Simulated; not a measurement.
# PO2 (phosphorus dioxide) at RPA@PBE/STO-3G

Aim: the energy change on altering one bond length of PO2 (phosphorus dioxide) at RPA@PBE/STO-3G, from 2 runs. 

The results are computed with an electronic-structure code.

## Step 1: Starting point

PO2 has 3 atoms, charge 0, and is taken as a doublet. SMILES: `[O]P=O`. The shape is that of a GFN2-xTB optimisation.

Bond lengths: O1–P2 1.464 Å, P2–O3 1.464 Å. Angles: O1–P2–O3 123.4°.

## Step 2: The energy at RPA@PBE/STO-3G

job.yaml

```yaml
crystal:
  periodic: [false, false, false]
  atoms:
    - symbol: O
      position_ang: [0.331710, 1.226310, 0.317670]
    - symbol: P
      position_ang: [-0.403940, 0.077030, -0.212130]
    - symbol: O
      position_ang: [0.072230, -1.303340, -0.105540]
basis:
  gaussian:
    orbitals: STO-3G
magnetization:
  spin_polarized: true
  initial_magnetization: 1
hamiltonian:
  xc: pbe
correlation:
  method: rpa
  frozen_orbitals: {O: 1, P: 5}
accuracy: high
```

Started as:

```sh
$ dft run job.yaml --threads 1 --pin off --max-ram 2610MiB --events-out events.jsonl --progress --plain --runs-dir runs
```

Log:

```text
Warning: RAYON_NUM_THREADS=1 ignored (pool sized by the plan → 1); use --threads N
Functional definition: PBE
  name "PBE"
  parameter kappa = 0.804
  parameter beta = 0.06672455060314922
  exchange = pbe_x(kappa = kappa, mu = beta*pi^2/3)
  correlation = pbe_c(beta = beta)
336 factors; integrals over basis functions are off by at most 2.4e-8 eV
mean field evaluation 1: about -13202.4184 eV, gradient 3.0e1 eV
mean field evaluation 2: about -13202.4063 eV, gradient 3.0e1 eV
mean field evaluation 4: about -13209.0170 eV, gradient 1.6e0 eV
mean field evaluation 8: about -13209.0354 eV, gradient 1.6e-2 eV
mean field evaluation 16: about -13209.0354 eV, gradient 8.9e-8 eV
mean field evaluation 32: about -13204.2805 eV, gradient 1.9e1 eV
mean field -13209.03538259 eV, -485.4230969046 hartree, gradient 2.2e-8 eV, S^2 0.751400; 1 other end points of the search recorded, 0 dependent functions left out
7 core orbitals not correlated: weight in the atoms' cores, before any rotation towards them, 1.000 or more for the frozen orbitals, at most 0.000 for the correlated occupied ones
reference -13181.29448758 eV, -484.4036378162 hartree; 9, 8 occupied and 3, 4 virtual orbitals, 336 factors
Total energy: -13189.83431754 eV, -484.7174707787 hartree
```

It took 1.9 s on 1 thread of Arm Neoverse V2, shared host; peak memory 0.11 GiB.

## Step 3: The distorted shape at the same level

in.yaml

```yaml
crystal:
  periodic: [false, false, false]
  atoms:
    - {symbol: O, position_ang: [0.515647, 1.513668, 0.450138]}
    - {symbol: P, position_ang: [-0.403940, 0.077030, -0.212130]}
    - {symbol: O, position_ang: [0.072230, -1.303340, -0.105540]}
basis:
  gaussian:
    orbitals: STO-3G
total_charge: 0
magnetization:
  spin_polarized: true
  initial_magnetization: 1
hamiltonian:
  xc: {name: PBE}
correlation:
  method: rpa
  frozen_orbitals: {O: 1, P: 5}
accuracy: high
```

Started as:

```sh
$ dft run in.yaml --threads 1 --pin off --max-ram 2610MiB --events-out events.jsonl --progress --plain --runs-dir runs
```

Log, shortened:

```text
Warning: RAYON_NUM_THREADS=1 ignored (pool sized by the plan → 1); use --threads N
Functional definition: PBE
  name "PBE"
[...]
334 factors; integrals over basis functions are off by at most 2.7e-8 eV
[...]
mean field -13209.26668371 eV, -485.4315970639 hartree, gradient 1.7e-8 eV, S^2 0.762112; 4 other end points of the search recorded, 0 dependent functions left out
7 core orbitals not correlated: weight in the atoms' cores, before any rotation towards them, 1.000 or more for the frozen orbitals, at most 0.000 for the correlated occupied ones
reference -13180.98304208 eV, -484.3921924052 hartree; 9, 8 occupied and 3, 4 virtual orbitals, 334 factors
Total energy: -13190.33664362 eV, -484.7359309218 hartree
```

Run time: 3.6 s. Hardware: 1 thread of Arm Neoverse V2, shared host; peak memory 0.11 GiB.

## Step 4: What came out

At RPA@PBE/STO-3G, 7 core orbitals frozen:

| quantity | value |
| --- | --- |
| first shape: total energy | -484.71747 Eh |
| first shape: RPA correlation energy (valence) | -313.8 mEh |
| first shape: ⟨S²⟩ of the reference determinant | 0.751 |
| distorted shape: total energy | -484.73593 Eh |
| distorted shape: RPA correlation energy (valence) | -343.7 mEh |
| distorted shape: ⟨S²⟩ of the reference determinant | 0.762 |
| energy change with the O1–P2 bond stretched from 1.464 to 1.830 Å | -0.502 eV |

With the O1–P2 bond stretched from 1.464 to 1.830 Å the energy falls by 0.50 eV (11.6 kcal/mol). The first shape isn't relaxed at this level, so the change isn't measured from a minimum. The minimal basis adds a large error of its own.
